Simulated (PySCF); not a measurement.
CHF$_{3}$, SMILES `FC(F)F`, neutral singlet in the gas phase. 

Cartesian coordinates (Å):
```xyz
5

F      1.1982    -0.5306    -0.2287
C      0.0051     0.0618    -0.0056
F     -0.8872    -0.4210    -0.8973
F     -0.4106    -0.2648     1.2373
H      0.0945     1.1546    -0.1056
```
Charge 0, spin multiplicity 1.

All levels are single points at this geometry (PBE-D3(BJ)/def2-TZVP); Pople sets use spherical d functions. Orbital energies aren't observables, and empty levels follow the basis.

B3LYP/6-311+G** in PySCF gives gap (eV) = 11.46.

Task: Estimate the gap (eV) from each of these levels: PBE-D3(BJ)/def2-TZVP in PySCF; B3LYP/6-31G* in PySCF; BP86/6-31G* in PySCF; PBE/6-31G* in PySCF; HF/3-21G in PySCF.

Result: 
```json
[
 {"level": "PBE-D3(BJ)/def2-TZVP in PySCF", "gap (eV)": "10.53"},
 {"level": "B3LYP/6-31G* in PySCF", "gap (eV)": "13.68"},
 {"level": "BP86/6-31G* in PySCF", "gap (eV)": "11.47"},
 {"level": "PBE/6-31G* in PySCF", "gap (eV)": "11.38"},
 {"level": "HF/3-21G in PySCF", "gap (eV)": "23.40"}
]
```
